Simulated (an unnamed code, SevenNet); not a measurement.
## CdCl2 (R-3m, No. 166): properties by level of theory

```csv
level (code),lattice constant a (Å),c axis length (Å)
SevenNet-0 (SevenNet),3.908,19.952
SevenNet-l3i5 (SevenNet),3.912,19.615
PBEsol (unnamed code),3.820,18.762
PBE-D4 (unnamed code),3.859,17.608
HSE06 (unnamed code),3.883,19.688
```

The unnamed code's density-functional and Hartree–Fock values are scalar-relativistic unless marked +SOC, with PAW data made under PBE.

Computed values are for the static lattice.

The unnamed code is an electronic-structure program.
